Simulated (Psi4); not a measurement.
**AlNH3O (SMILES [NH2][Al][OH]): UHSE06/def2-SVPD**

Aim: the vertical ionisation energy of AlNH3O at UHSE06/def2-SVPD, from 2 runs. The job is set up through a Python script.

The calculation is run with Psi4 1.11.

### 1 The molecule

The species is AlNH3O (6 atoms), meant as a doublet with charge 0. SMILES: `[NH2][Al][OH]`. The shape is that of a PBE0-D4/def2-TZVP optimisation. This is one conformer, not always the lowest.

Bond lengths: N1–Al2 1.769 Å, Al2–O3 1.705 Å, N1–H4 1.009 Å, N1–H5 1.006 Å, O3–H6 0.956 Å. Angles: N1–Al2–O3 116.1°, Al2–N1–H4 124.1°, Al2–N1–H5 125.0°, Al2–O3–H6 122.8°, H4–N1–H5 110.9°.

### 2 Energy and forces at UHSE06/def2-SVPD

The input, alh3no.xyz:

```xyz
6
AlH3NO
N     -0.923900     0.240200    -0.760800
Al     0.595200     0.601300     0.070700
O      1.194100    -0.618500     1.101200
H     -1.434300    -0.623600    -0.657200
H     -1.394700     0.861600    -1.396800
H      2.005700    -0.525100     1.596800
```

The input, run.py:

```python
import psi4

psi4.set_memory('2200 MB')
psi4.set_num_threads(1)
psi4.core.set_output_file('alh3no.out', False)

with open('alh3no.xyz') as f:
    atoms = ''.join(f.readlines()[2:])
geom = psi4.geometry('0 2\n' + atoms + 'symmetry c1\nno_reorient\nno_com')

psi4.set_options({
    'reference': 'uks',
    'puream': True,
    'e_convergence': 1e-09,
    'd_convergence': 1e-08,
    'scf_type': 'pk',
    'dft_radial_points': 99,
    'dft_spherical_points': 590,
    'maxiter': 100,
})

e_tot, wfn = psi4.gradient("hse06/def2-SVPD", molecule=geom, return_wfn=True)
psi4.oeprop(wfn, "MULLIKEN_CHARGES", "LOWDIN_CHARGES", "DIPOLE", title="HSE06")
print('gradient / Eh bohr^-1')
print(e_tot.np.round(6))
print(f'energy = {wfn.energy():.10f} Eh')
```

On the command line:

```console
$ python run.py
```

alh3no.out:

```text
[...]
  Running in c1 symmetry.
[...]
  Nuclear repulsion =   93.731213434316217
[...]
  Multiplicity = 2
[...]
  Nalpha       = 16
  Nbeta        = 15
[...]
    Number of basis functions: 91
[...]
   @UKS iter   1:  -373.36534524184276   -1.75903e-01   1.19116e-02 DIIS/ADIIS
[...]
   @UKS iter  13:  -373.86607109737412   -4.14957e-12   4.62448e-09 DIIS
[...]
   @S^2 Observed:                7.517499011E-01
[...]
    Orbital Energies [Eh]
    ---------------------
    Alpha Occupied:
       1A    -56.146030     2A    -19.187112     3A    -14.350345
       4A     -4.169461     5A     -2.703723     6A     -2.703110
       7A     -2.698812     8A     -0.971524     9A     -0.823937
      10A     -0.504980    11A     -0.475227    12A     -0.414460
      13A     -0.356067    14A     -0.326000    15A     -0.259763
      16A     -0.197392
    Alpha Virtual:
      17A     -0.029782    18A     -0.001287    19A      0.006634
      20A      0.045088    21A      0.064494    22A      0.072456
      23A      0.087055    24A      0.099118    25A      0.106330
[...]
  @UKS Final Energy:  -373.86607109737412
   => Energetics <=
    Nuclear Repulsion Energy =             93.7312134343162171
    One-Electron Energy =                -703.4991803527263983
    Two-Electron Energy =                 262.9374764459948324
    DFT Exchange-Correlation Energy =     -27.0355806249588362
    Empirical Dispersion Energy =           0.0000000000000000
    VV10 Nonlocal Energy =                  0.0000000000000000
    Total Energy =                       -373.8660710973741175
  UHF NO Occupations:
  HONO-2 :   14  A 1.9997002
  HONO-1 :   15  A 1.9995027
[...]
  -Total Gradient:
     Atom            X                  Y                   Z
    ------   -----------------  -----------------  -----------------
       1        0.001130089242     0.000130258182     0.000690551790
       2       -0.000455838514    -0.009527526058     0.004609136949
       3       -0.003573450386     0.006679098398    -0.005839706021
       4        0.002376952577     0.003735347224    -0.000334569910
       5        0.002117089625    -0.002537087726     0.002727055910
       6       -0.001556172045     0.001508789723    -0.001820830452
[...]
 Multipole Moments:
 ------------------------------------------------------------------------------------
     Multipole            Electronic (a.u.)      Nuclear  (a.u.)        Total (a.u.)
 ------------------------------------------------------------------------------------
 L = 1.  Multiply by 2.5417464519 to convert [e a0] to [Debye]
 Dipole X            :        -18.8487912           18.8968833            0.0480921
 Dipole Y            :         -7.7554749            8.0562804            0.3008055
 Dipole Z            :         -7.5796388            7.4566703           -0.1229685
 Magnitude           :                                                    0.3285088
[...]
  Mulliken Charges: (a.u.)
   Center  Symbol    Alpha    Beta     Spin     Total
       1     N     3.48650  3.41330  0.07320  0.10021
       2    AL     6.59202  5.79993  0.79209  0.60804
       3     O     4.45774  4.28313  0.17460 -0.74087
       4     H     0.54265  0.52978  0.01287 -0.07243
       5     H     0.51671  0.54041 -0.02371 -0.05712
       6     H     0.40439  0.43344 -0.02906  0.16217
   Total alpha = 16.00000, Total beta = 15.00000, Total charge = -0.00000
  Lowdin Charges: (a.u.)
   Center  Symbol    Alpha    Beta     Spin     Total
[...]
```

On the terminal:

```text
gradient / Eh bohr^-1
[[ 0.00113   0.00013   0.000691]
 [-0.000456 -0.009528  0.004609]
 [-0.003573  0.006679 -0.00584 ]
 [ 0.002377  0.003735 -0.000335]
 [ 0.002117 -0.002537  0.002727]
 [-0.001556  0.001509 -0.001821]]
energy = -373.8660710974 Eh
```

It took 49 s on 1 thread of Intel Xeon Platinum 8488C (Sapphire Rapids), shared host; peak memory 1.2 GiB.

### 3 The singlet cation, same level

The input, run.py:

```python
import psi4

psi4.set_memory(2200000000)
psi4.set_num_threads(1)
psi4.set_output_file('output.dat', False)

molecule = psi4.geometry("""
1 1
N     -1.74591797     0.45391222    -1.43770364
Al     1.12476499     1.13629232     0.13360364
O      2.25652197    -1.16879561     2.08096641
H     -2.71043418    -1.17843321    -1.24192801
H     -2.63560103     1.62818803    -2.63956945
H      3.79022369    -0.99229519     3.01751468
units au
symmetry c1
""")

psi4.set_options({
    'basis': 'def2-SVPD',
    'puream': True,
    'e_convergence': 1e-09,
    'd_convergence': 1e-08,
    'scf_type': 'pk',
    'dft_radial_points': 99,
    'dft_spherical_points': 590,
})

E, wfn = psi4.gradient("HSE06", return_wfn=True)
psi4.oeprop(wfn, "MULLIKEN_CHARGES", "MAYER_INDICES", "QUADRUPOLE")
print('gradient / Eh bohr^-1')
print(E.np.round(6))
print(f'energy = {wfn.energy():.10f} Eh')
for k, v in sorted(psi4.core.scalar_variables().items()):
    print(f'{k:45s} {v:18.10f}')
```

On the command line:

```console
$ python run.py
```

output.dat:

```text
[...]
  Running in c1 symmetry.
[...]
  Nuclear repulsion =   93.731213377113235
[...]
  Multiplicity = 1
[...]
  Nalpha       = 15
  Nbeta        = 15
[...]
    Number of basis functions: 91
[...]
   @RKS iter   1:  -373.09569508258988    9.37467e-02   1.14463e-02 ADIIS/DIIS
[...]
   @RKS iter  12:  -373.57007686386709    1.13687e-13   1.26794e-09 DIIS
[...]
    Orbital Energies [Eh]
    ---------------------
    Doubly Occupied:
       1A    -56.463359     2A    -19.430583     3A    -14.575706
       4A     -4.479575     5A     -3.014508     6A     -3.013343
       7A     -3.007130     8A     -1.202835     9A     -1.037047
      10A     -0.733302    11A     -0.685282    12A     -0.636499
      13A     -0.580664    14A     -0.554362    15A     -0.474775
[...]
  @RKS Final Energy:  -373.57007686386709
   => Energetics <=
    Nuclear Repulsion Energy =             93.7312133771132352
    One-Electron Energy =                -695.6011267573212535
    Two-Electron Energy =                 255.1071465742992359
    DFT Exchange-Correlation Energy =     -26.8073100579583148
    Empirical Dispersion Energy =           0.0000000000000000
    VV10 Nonlocal Energy =                  0.0000000000000000
    Total Energy =                       -373.5700768638670866
[...]
  -Total Gradient:
     Atom            X                  Y                   Z
    ------   -----------------  -----------------  -----------------
       1       -0.023058466543    -0.031057722327     0.000572148751
       2        0.034689755530     0.050584131007    -0.002852087778
       3       -0.005208594878    -0.032633468865     0.013344220440
       4       -0.001826850516     0.009124113140    -0.005930181829
       5        0.004297115024    -0.003916973434     0.004899327924
       6       -0.008845701025     0.007903915458    -0.010003829249
[...]
 Multipole Moments:
 ------------------------------------------------------------------------------------
     Multipole            Electronic (a.u.)      Nuclear  (a.u.)        Total (a.u.)
 ------------------------------------------------------------------------------------
 L = 1.  Multiply by 2.5417464519 to convert [e a0] to [Debye]
 Dipole X            :          2.7208538           -1.9880953            0.7327585
 Dipole Y            :          2.7546126           -1.1262401            1.6283726
 Dipole Z            :          0.4019720           -0.7510462           -0.3490742
 Magnitude           :                                                    1.8194464
 L = 2.  Multiply by 1.3450342976 to convert [e a0^2] to [Debye ang]
 Quadrupole XX       :       -104.7540204           95.7860292           -8.9679912
 Quadrupole XY       :         21.6446549          -19.7288579            1.9157970
[...]
  Mulliken Charges: (a.u.)
   Center  Symbol    Alpha    Beta     Spin     Total
       1     N     3.41981  3.41981  0.00000  0.16038
       2    AL     5.93178  5.93178  0.00000  1.13643
       3     O     4.25370  4.25370  0.00000 -0.50741
       4     H     0.49723  0.49723  0.00000  0.00553
       5     H     0.49761  0.49761  0.00000  0.00478
       6     H     0.39986  0.39986  0.00000  0.20028
   Total alpha = 15.00000, Total beta = 15.00000, Total charge =  1.00000
  Mayer Bond Indices:
[...]
```

On the terminal:

```text
gradient / Eh bohr^-1
[[-0.023058 -0.031058  0.000572]
 [ 0.03469   0.050584 -0.002852]
 [-0.005209 -0.032633  0.013344]
 [-0.001827  0.009124 -0.00593 ]
 [ 0.004297 -0.003917  0.004899]
 [-0.008846  0.007904 -0.010004]]
energy = -373.5700768639 Eh
CURRENT ENERGY                                   -373.5700768639
CURRENT REFERENCE ENERGY                         -373.5700768639
DD SOLVATION ENERGY                                 0.0000000000
DFT FUNCTIONAL TOTAL ENERGY                      -373.5700768639
DFT TOTAL ENERGY                                 -373.5700768639
DFT VV10 ENERGY                                     0.0000000000
DFT XC ENERGY                                     -26.8073100580
GRID ELECTRONS ALPHA                               14.9999994717
GRID ELECTRONS BETA                                14.9999994717
GRID ELECTRONS TOTAL                               29.9999989434
NUCLEAR REPULSION ENERGY                           93.7312133771
ONE-ELECTRON ENERGY                              -695.6011267573
PCM POLARIZATION ENERGY                             0.0000000000
PE ENERGY                                           0.0000000000
SCF ITERATION ENERGY                             -373.5700768639
SCF ITERATIONS                                     12.0000000000
SCF TOTAL ENERGY                                 -373.5700768639
TWO-ELECTRON ENERGY                               255.1071465743
XC GRID RADIAL POINTS                              99.0000000000
XC GRID SPHERICAL POINTS                          590.0000000000
XC GRID TOTAL POINTS                           337667.0000000000
```

It took 34 s on 1 thread of Intel Xeon Platinum 8488C (Sapphire Rapids), shared host; peak memory 1.2 GiB.

### 4 Results

Level: UHSE06/def2-SVPD.

```
                                          quantity          value
                      doublet AlNH3O: total energy  -373.86607 Eh
                     doublet AlNH3O: dipole moment         0.83 D
doublet AlNH3O: HOMO energy (highest over α and β)       -5.37 eV
 doublet AlNH3O: LUMO energy (lowest over α and β)       -2.66 eV
                              doublet AlNH3O: ⟨S²⟩          0.752
          doublet AlNH3O: largest force on an atom     0.545 eV/Å
                      singlet cation: total energy  -373.57008 Eh
                       singlet cation: HOMO energy      -12.92 eV
                       singlet cation: LUMO energy      -10.43 eV
                     singlet cation: HOMO–LUMO gap        2.49 eV
          singlet cation: largest force on an atom     3.157 eV/Å
vertical ionisation energy (to the singlet cation)       8.054 eV
```

The vertical ionisation energy comes to 8.05 eV (777 kJ/mol). The largest force (doublet AlNH3O) is 0.54 eV/Å: the shape isn't a stationary point for this species at this level. Only the singlet of the ionised species was computed; a triplet could lie lower. Mulliken charges (doublet AlNH3O) run from -0.74 on O3 to +0.61 on Al2; in a basis this large or diffuse they mean little. Mulliken charges (singlet cation) run from -0.51 on O3 to +1.14 on Al2; in a basis this large or diffuse they mean little.
